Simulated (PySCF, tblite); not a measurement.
# C2H2O: bond homolysis

Wanted: bond homolysis for C2H2O (`C=C=O`).

Programs: tblite 0.8.0 and PySCF 2.14.0, with routines of our own; each step states its level. All values are computed. Atoms count from 0.

### 1 The starting structure

5 atoms, charge 0, multiplicity 1; geometry from: start built from the parent or by distance geometry.

### 2 Relaxing the molecule with GFN2-xTB

What the job is given:

```
{"job": {"kind": "relax", "xc": "GFN2-xTB", "basis": "xTB"}, "charge": 0, "multiplicity": 1}
C     -0.541000     0.009700    -0.063100
C      0.746800    -0.016300     0.055900
O      2.010300    -0.066500     0.210000
H     -1.060800     0.995800    -0.143500
H     -1.138000    -0.917100    -0.093700
```

Launch:

```bash
> OMP_NUM_THREADS=1 python redox_run.py task.json out
```

One launch serves the whole session: the jobs run in the order shown.

Standard output:

```text
step      E/eV     max force
  0    -253.01038    7.852
  1    -252.57861   19.557
  2    -253.46545    3.468
  3    -253.53964    1.389
  4    -253.55915    0.566
  5    -253.56026    0.113
  6    -253.56050    0.056
  7    -253.56059    0.056
  8    -253.56074    0.042
  9    -253.56077    0.015
 10    -253.56077    0.011
 11    -253.56078    0.011
 12    -253.56078    0.007
```

Hardware: 1 thread of Arm Neoverse N1, shared host.

Relaxation path: (the energy doesn't fall at every step)

```tsv
step	energy from step 0 (eV)	largest force (eV/Å)
0	0.0000	7.8523
1	0.4318	19.5574
2	-0.4551	3.4677
3	-0.5293	1.3890
4	-0.5488	0.5662
5	-0.5499	0.1131
6	-0.5501	0.0555
7	-0.5502	0.0557
8	-0.5504	0.0418
9	-0.5504	0.0150
10	-0.5504	0.0110
11	-0.5504	0.0107
12	-0.5504	0.0067
```

Close pairs (by a distance rule), those that changed most:

```tsv
bond	before (Å)	after (Å)	change (Å)
C1–O2	1.274	1.162	-0.112
C0–H3	1.118	1.072	-0.046
C0–H4	1.103	1.072	-0.031
C0–C1	1.294	1.289	-0.005
```

The final coordinates are the input of the step that follows.

### 3 Infrared spectrum with GFN2-xTB

What the job is given:

```
{"job": {"kind": "ir", "xc": "GFN2-xTB", "basis": "xTB"}, "charge": 0, "multiplicity": 1}
C     -0.519567     0.017795    -0.061478
C      0.761567    -0.024710     0.071897
O      1.916701    -0.061514     0.191297
H     -1.036252     0.953539    -0.142164
H     -1.105205    -0.879405    -0.093921
```

Standard output:

```text
mode    cm-1     km/mol
  1     384.2      0.88
  2     437.7     63.19
  3     676.3     65.04
  4     888.6     29.29
  5    1198.5     28.21
  6    1376.1      6.17
  7    2308.1    951.72
  8    3140.1      9.37
  9    3161.6      0.93
ZPE 81.174  H(298)-E 93.200  G(298)-E 20.785 kJ/mol  S 242.88 J/(mol K)
```

The strongest bands and the atoms that carry them (share of the mass-weighted mode):

```tsv
cm⁻¹	km/mol	atoms
438	63.2	C1 66 %, C0 19 %, O2 13 %
676	65.0	H4 40 %, H3 40 %, C0 12 %
889	29.3	C1 26 %, H4 25 %, H3 25 %, C0 22 %
1198	28.2	H3 30 %, H4 30 %, O2 24 %, C0 14 %
1376	6.2	C0 43 %, H3 19 %, H4 19 %, O2 18 %
2308	951.7	C1 70 %, O2 19 %
3140	9.4	H3 48 %, H4 47 %
3162	0.9	H4 46 %, H3 44 %
```

### 4 Geometry optimisation at PBE0-D3(BJ)/def2-SVP

What the job is given:

```
{"job": {"xc": "PBE0", "basis": "def2-SVP", "d3": "d3bj", "grid": 1, "kind": "geom"}, "charge": 0, "multiplicity": 1}
C     -0.519567     0.017795    -0.061478
C      0.761567    -0.024710     0.071897
O      1.916701    -0.061514     0.191297
H     -1.036252     0.953539    -0.142164
H     -1.105205    -0.879405    -0.093921
```

Standard output:

```text
step   0  E = -152.31256934  max force = 0.033330
step   1  E = -152.31400945  max force = 0.002447
step   2  E = -152.31401333  max force = 0.000045
optimisation converged
```

It took 3.2 s on 1 thread of Arm Neoverse N1, shared host.

The steps of the relaxation:

```tsv
step	energy from step 0 (eV)	largest force component (eV/Å)
0	0.0000	1.7139
1	-0.0392	0.1258
2	-0.0393	0.0023
```

Close pairs (by a distance rule), those that changed most:

```tsv
bond	before (Å)	after (Å)	change (Å)
C0–C1	1.289	1.315	+0.026
C0–H4	1.072	1.090	+0.018
C0–H3	1.072	1.090	+0.018
C1–O2	1.162	1.161	-0.001
```

The end geometry stands in the next job.

```tsv
at the end point	value
point group (found at 0.08 Å tolerance)	C2v
rotational constants (GHz, main isotopes)	278.5, 10.276, 9.910
dipole moment (D)	1.37
```

### 5 Harmonic vibrations (C₂H₂O): PBE0-D3(BJ)/def2-SVP

What the job is given:

```
{"job": {"xc": "PBE0", "basis": "def2-SVP", "d3": "d3bj", "grid": 2, "kind": "hessian"}, "charge": 0, "multiplicity": 1}
C     -0.537157     0.020250    -0.063638
C      0.769858    -0.026821     0.071533
O      1.923644    -0.068762     0.190493
H     -1.034314     0.987032    -0.143088
H     -1.106833    -0.908597    -0.093393
```

Standard output:

```text
coarse grid: 4504 points
cycle   1  E = -152.2065148521  dE =  4.275e-01  |g| = 6.247e-01  |ddm| = 2.477e+00
cycle   2  E = -151.9808274781  dE =  2.257e-01  |g| = 1.266e+00  |ddm| = 1.239e+00
cycle   3  E = -152.2770514511  dE = -2.962e-01  |g| = 1.782e-01  |ddm| = 8.953e-01
cycle   4  E = -152.2847145964  dE = -7.663e-03  |g| = 4.621e-02  |ddm| = 1.794e-01
cycle   5  E = -152.2852389395  dE = -5.243e-04  |g| = 1.116e-02  |ddm| = 5.439e-02
cycle   6  E = -152.2852731209  dE = -3.418e-05  |g| = 1.561e-03  |ddm| = 1.228e-02
cycle   7  E = -152.2852736921  dE = -5.711e-07  |g| = 2.093e-04  |ddm| = 1.647e-03
final grid: 44368 points
cycle   8  E = -152.3140076515  dE =  5.842e-06  |g| = 1.011e-02  |ddm| = 1.686e-02
cycle   9  E = -152.3139319394  dE =  7.571e-05  |g| = 2.192e-02  |ddm| = 2.071e-02
cycle  10  E = -152.3140277888  dE = -9.585e-05  |g| = 7.284e-04  |ddm| = 1.512e-02
cycle  11  E = -152.3140279400  dE = -1.512e-07  |g| = 1.414e-04  |ddm| = 9.286e-04
cycle  12  E = -152.3140279435  dE = -3.505e-09  |g| = 5.893e-05  |ddm| = 1.434e-04
cycle  13  E = -152.3140279444  dE = -9.456e-10  |g| = 1.069e-05  |ddm| = 6.211e-05
cycle  14  E = -152.3140279445  dE = -3.047e-11  |g| = 7.767e-07  |ddm| = 1.136e-05
converged SCF energy = -152.3140279445

mode    cm-1
  1     432.9
  2     567.5
  3     586.8
  4     960.9
  5    1174.5
  6    1396.2
  7    2295.1
  8    3207.8
  9    3319.5
ZPE 83.387  H(298)-E 95.124  G(298)-E 23.076 kJ/mol  S 241.65 J/(mol K)
```

Run time: 18 s. Hardware: 1 thread of Arm Neoverse N1, shared host; peak memory 0.66 GiB.

Zero-point energy 83.39 kJ/mol (xTB gave 81.17).

### 6 Single point (C2H2O): M06-2X/def2-TZVP

Geometry: PBE0-D3(BJ)/def2-SVP.

What the job is given:

```
{"job": {"kind": "sp", "xc": "M06-2X", "basis": "def2-TZVP", "grid": 3}, "charge": 0, "multiplicity": 1}
C     -0.537157     0.020250    -0.063638
C      0.769858    -0.026821     0.071533
O      1.923644    -0.068762     0.190493
H     -1.034314     0.987032    -0.143088
H     -1.106833    -0.908597    -0.093393
```

Standard output:

```text
coarse grid: 20488 points
cycle   1  E = -152.5219722041  dE =  5.113e-01  |g| = 6.119e-01  |ddm| = 1.870e+00
cycle   2  E = -152.4261294320  dE =  9.584e-02  |g| = 9.971e-01  |ddm| = 7.773e-01
cycle   3  E = -152.5963434304  dE = -1.702e-01  |g| = 9.704e-02  |ddm| = 5.046e-01
cycle   4  E = -152.5981981485  dE = -1.855e-03  |g| = 4.006e-02  |ddm| = 7.052e-02
cycle   5  E = -152.5985962655  dE = -3.981e-04  |g| = 7.914e-03  |ddm| = 3.637e-02
cycle   6  E = -152.5986155736  dE = -1.931e-05  |g| = 2.372e-03  |ddm| = 6.789e-03
cycle   7  E = -152.5986178104  dE = -2.237e-06  |g| = 7.559e-04  |ddm| = 2.908e-03
final grid: 61936 points
cycle   8  E = -152.5990670786  dE = -3.097e-06  |g| = 1.438e-03  |ddm| = 1.270e-02
cycle   9  E = -152.5990668546  dE =  2.240e-07  |g| = 2.030e-03  |ddm| = 2.051e-03
cycle  10  E = -152.5990675507  dE = -6.961e-07  |g| = 2.131e-04  |ddm| = 8.897e-04
cycle  11  E = -152.5990675571  dE = -6.378e-09  |g| = 1.596e-04  |ddm| = 2.383e-04
cycle  12  E = -152.5990675631  dE = -6.042e-09  |g| = 2.196e-05  |ddm| = 1.374e-04
converged SCF energy = -152.5990675631
```

Wall time 6.9 s (1 thread of Arm Neoverse N1, shared host); peak memory 0.44 GiB.

The fields below are evaluated on a grid from the run's orbitals.

Frontier orbitals at M06-2X/def2-TZVP, with the share of their density that lies nearest to each atom:

```tsv
orbital	energy (eV)	lies on
HOMO	-8.35	C0 46 %; O2 22 %; C1 18 %
LUMO	0.10	C1 48 %; O2 26 %; H3, H4 about 11 % each
```

ELF in a plane through or near 5 of the atoms.

Ten even steps from ' ' (0.00) to '@' (1.00):
```
                                                        
                                                        
                                                        
                                ..::..                  
                              ::######::                
              ........      ..**@@@@@@%%==              
          ..::::----::..    ::##@@@@@@@@**..            
        ..--**********==----==##@@@@@@%%++..            
        ::++%%%%######==****++**@@@@@@##--              
      ..==##%%==..%%==##--%%====--****::                
      ..==##%%++==%%==++--%%==++::****::                
        ::++%%%%######==++**++**@@@@@@##--              
        ..--**********==----==%%@@@@@@@@++..            
            ::------::..    --%%@@@@@@@@**..            
              ......        ::**@@@@@@%%==              
                              ::####**::                
                                ....                    
                                                        
                                                        
                                                        
```
The map spans 9.1 Å across and 7.1 Å up, centred on the molecule. Atoms in the plane (x, y in Å): C0 (0.5, 0.0), C1 (-0.8, 0.0), O2 (-1.9, 0.0), H3 (1.1, 0.9), H4 (1.1, -0.9).

On the surface of density 0.002 e/bohr³ the electrostatic potential runs from -0.85 V near O2 to 1.42 V near H4.

### 7 Relaxing the molecule with GFN2-xTB

This step treats C2HO radical, labelled `[CH]=C=O` (the label fixes atoms and charge, not where charge and spin sit).

What the job is given:

```
{"job": {"kind": "relax", "xc": "GFN2-xTB", "basis": "xTB"}, "charge": 0, "multiplicity": 2}
C     -0.520900     0.014100    -0.068900
C      0.759100    -0.018200     0.048500
O      1.941100    -0.076400     0.193700
H     -1.109300    -0.894000    -0.114000
```

Standard output:

```text
step      E/eV     max force
  0    -237.14165    2.170
  1    -237.14844    4.274
  2    -237.23486    0.888
  3    -237.27692    1.147
  4    -237.36133    3.041
  5    -237.40211    1.935
  6    -237.44825    0.706
  7    -237.45755    0.641
  8    -237.47316    0.695
  9    -237.49061    0.413
 10    -237.51328    0.939
 11    -237.51936    0.254
 12    -237.51958    0.334
 13    -237.52157    0.215
 14    -237.52225    0.178
 15    -237.52369    0.094
 16    -237.52389    0.051
 17    -237.52391    0.007
```

Step by step:

```tsv
step	energy from step 0 (eV)	largest force (eV/Å)
0	0.0000	2.1703
1	-0.0068	4.2735
2	-0.0932	0.8878
3	-0.1353	1.1465
4	-0.2197	3.0412
5	-0.2605	1.9354
6	-0.3066	0.7058
7	-0.3159	0.6406
8	-0.3315	0.6949
9	-0.3490	0.4125
10	-0.3716	0.9394
11	-0.3777	0.2544
12	-0.3779	0.3342
13	-0.3799	0.2155
14	-0.3806	0.1777
15	-0.3820	0.0943
16	-0.3822	0.0511
17	-0.3823	0.0075
```

Close pairs (by a distance rule), those that changed most:

```tsv
bond	before (Å)	after (Å)	change (Å)
C0–C1	1.286	1.249	-0.037
C0–H3	1.083	1.047	-0.036
C1–O2	1.192	1.178	-0.014
```

The final coordinates are the input of the step that follows.

### 8 Vibrational analysis with GFN2-xTB

What the job is given:

```
{"job": {"kind": "ir", "xc": "GFN2-xTB", "basis": "xTB"}, "charge": 0, "multiplicity": 2}
C     -0.370905    -0.387431    -0.046400
C      0.842109    -0.114045     0.071836
O      1.985554     0.144580     0.185969
H     -1.386779    -0.617489    -0.152118
```

Standard output:

```text
mode    cm-1     km/mol
  1     279.4     56.39
  2     279.6     56.39
  3     491.4      0.06
  4     491.4      0.06
  5    1341.2     54.24
  6    2226.3    313.19
  7    3403.9     53.36
ZPE 50.921  H(298)-E 63.177  G(298)-E -8.578 kJ/mol  S 240.67 J/(mol K)
```

Which atoms move in the most intense modes:

```tsv
cm⁻¹	km/mol	atoms
279	56.4	H3 43 %, C0 27 %, C1 27 %
280	56.4	H3 43 %, C0 27 %, C1 27 %
491	0.1	C1 44 %, H3 43 %, O2 13 %
491	0.1	C1 44 %, H3 43 %, O2 13 %
1341	54.2	O2 48 %, C0 46 %
2226	313.2	C1 70 %, C0 14 %, O2 13 %
3404	53.4	H3 89 %, C0 11 %
```

(Continued in part 2 of 2.)
